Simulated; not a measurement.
Born–Oppenheimer molecular dynamics of AlClH3N (6 atoms, charge 0, multiplicity 1). It starts at the highest image of a converged band. Of that band: Neighbouring images differ by up to 1.5 eV, so the band resolves the path poorly. A vibrational analysis at the climbing image gives one clearly imaginary mode, 492i cm⁻¹: a first-order saddle point.

Theory: RKS revPBE-D4/def2-SVPD.

| Property | Result |
| --- | --- |
| ensemble | NVE (velocity Verlet) |
| time step | 0.5 fs |
| steps asked | 200 |
| starting velocities drawn for | 300 K |
| seed | 6932 |

First frame:

```xyz
6
Properties=species:S:1:pos:R:3
Al 0.076 0.439 0.498
H 1.339 -0.512 -0.557
N -1.091 -0.381 -0.449
H 0.549 -0.739 -0.827
Cl 1.239 1.604 1.839
H -2.112 -0.411 -0.504
```

**Question.** How far do the bonds stretch over the last three quarters of this one trajectory? (Pairs bonded in most of those frames.)

**Answer.** 
| bond | mean (Å) | spread (Å) | shortest | longest |
| --- | --- | --- | --- | --- |
| Al1–N3 | 1.707 | 0.006 | 1.69 | 1.72 |
| Al1–Cl5 | 2.126 | 0.020 | 2.10 | 2.17 |
| H2–H4 | 0.775 | 0.005 | 0.77 | 0.79 |
| N3–H6 | 1.031 | 0.028 | 0.99 | 1.07 |

Mean temperature of the second half: 225 K. The conserved energy stayed within 0.16 meV per atom of its start (net change 0.021 meV per atom), so the integration is sound. A run of 0.1 ps of so small a system gives no equilibrium averages. The orbitals stay closed-shell, which can raise the energy where a bond breaks towards radicals; this wasn't checked here.

The run took 2.4 min on 2 threads of AMD EPYC 9R14 (Zen 4) (shared host), peak memory 0.18 GiB.
